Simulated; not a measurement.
System: triethynyl(methoxy)silane, C₇H₆OSi, charge 0, multiplicity 1. 
Geometry from a B3LYP-D3(BJ)/def2-TZVP optimisation:
```xyz
15

C     -1.0470    -0.3862     2.7468
C     -0.6694    -0.2805     1.6068
Si    -0.0618    -0.1170    -0.1034
C     -0.8982    -1.3105    -1.1808
C     -1.4821    -2.0904    -1.8892
C     -0.4132     1.5833    -0.6569
C     -0.6206     2.7142    -1.0191
O      1.5351    -0.4286    -0.1791
C      2.5281     0.2992     0.5332
H     -1.3864    -0.4813     3.7505
H     -1.9933    -2.7812    -2.5162
H     -0.8101     3.7104    -1.3409
H      2.3649     0.2300     1.6119
H      2.5273     1.3518     0.2384
H      3.4956    -0.1377     0.2909
```
Charge 0, spin multiplicity 1.


Property: enthalpy of formation at 298 K (from the atomisation energy, B3LYP-D3(BJ)/def2-TZVP harmonic zero-point and thermal terms from the program, and the atoms' enthalpies of formation in the G2/97 table, which holds older values for B and Si; no spin-orbit terms, and no core term in the frozen-core levels), in kcal/mol. Correlated levels leave the core frozen unless marked. UHF or UKS for open shells. Spin-orbit coupling is left out. Non-relativistic. The coupled-cluster limit lacks core correlation, which all-electron functionals hold. CBS marks a two-point X^-3 extrapolation of the correlation energy; Hartree-Fock from the larger set. [CCSD(T)-MP2]/basis is that difference in the basis named.

```json
[
 {"level": "HF/aug-cc-pV(D+d)Z", "program": "unnamed code", "enthalpy of formation at 298 K (kcal/mol)": "574.0"},
 {"level": "BLYP-D3(BJ)/def2-TZVPD", "program": "unnamed code + dftd3", "enthalpy of formation at 298 K (kcal/mol)": "79.0"},
 {"level": "r2SCAN-D4/def2-TZVPD", "program": "unnamed code + dftd4", "enthalpy of formation at 298 K (kcal/mol)": "80.6"},
 {"level": "r2SCANh-D4/def2-TZVPD", "program": "unnamed code + dftd4", "enthalpy of formation at 298 K (kcal/mol)": "94.7"}
]
```

Problem. Predict the RI-MP2/CBS(aug-cc-pV(T+d)Z,aug-cc-pV(Q+d)Z)+[CCSD(T)-MP2]/aug-cc-pV(T+d)Z result.

Solution. 82.9 kcal/mol
